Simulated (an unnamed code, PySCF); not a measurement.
Wanted: the gas-phase enthalpy of formation of c1cncnc1 at 298 K. Reaction (SMILES): c1cncnc1 + 4 C (CH4) + 2 N (NH3) → C=C (C2H4) [ethene] + 2 C=N (CH3N) + CC (C2H6) [ethane] + 2 CN (CH5N); bond separation energy.

Each molecule is optimised on its own at B3LYP-D3(BJ)/def2-TZVP (unnamed code). Correlated levels leave the core frozen unless marked. Open shells are spin-unrestricted. No spin-orbit coupling. No relativistic terms. Basis-set limits of correlation are two-point, X^-3; Hartree-Fock from the larger set. [CCSD(T)-MP2]/basis is that difference in the basis named. Unstable Hartree-Fock reference: c1cncnc1. Thermal terms are rigid-rotor harmonic-oscillator values from B3LYP-D3(BJ) frequencies (unnamed code or PySCF) at 298.15 K and 1 atm. 1 Eh = 627.5095 kcal/mol. PBE is always shown; the other two functionals were drawn at random. The atomisation route leaves out scalar relativity and anharmonic zero-point terms, the atoms' spin-orbit terms, and in the frozen-core level the core correlation. Atomic data: G2/97 table in ASE.

Tabulated enthalpies of formation of the partners: C (CH4) -17.8 kcal/mol, ATcT 1.112; C=C (C2H4) 12.6 kcal/mol, ATcT 1.112; C=N (CH3N) 21.2 kcal/mol, ATcT 1.112; CC (C2H6) -20.0 kcal/mol, ATcT 1.112; CN (CH5N) -5.0 kcal/mol, ATcT 1.112; N (NH3) -10.9 kcal/mol, ATcT 1.112. G2/97 and CRC values are older and not checked against later work.

```csv
level,computed ΔH of the reaction (kcal/mol),ΔHf by atomisation and measured atoms (kcal/mol)
PBE/def2-TZVPD (unnamed code),75.9,-6.5
B3LYP-D3(BJ)/def2-TZVPD (unnamed code + dftd3),74.5,35.5
wB97M-V/def2-TZVPD (unnamed code),72.7,38.6
"RI-MP2/CBS(cc-pVTZ,cc-pVQZ)+[CCSD(T)-MP2]/cc-pVTZ (unnamed code)",72.2,48.7
```

### Question
Derive ΔHf from the reaction at each level, and compare how far the levels part by the two routes.

### Answer

The partners sum to 118.0 kcal/mol (products minus other reactants), so ΔHf = (118.0 - ΔH):
- PBE/def2-TZVPD: 42.1; errors -4.7 by the reaction, -53.3 by atomisation
- B3LYP-D3(BJ)/def2-TZVPD: 43.5; errors -3.3 by the reaction, -11.3 by atomisation
- wB97M-V/def2-TZVPD: 45.3; errors -1.5 by the reaction, -8.2 by atomisation
- RI-MP2/CBS(cc-pVTZ,cc-pVQZ)+[CCSD(T)-MP2]/cc-pVTZ: 45.8; errors -1.0 by the reaction, +1.9 by atomisation
All levels span 3.7 kcal/mol by the reaction and 55.2 by atomisation; without PBE they span 2.3 and 13.2. The errors are against the measured 46.8 kcal/mol (CRC Handbook).
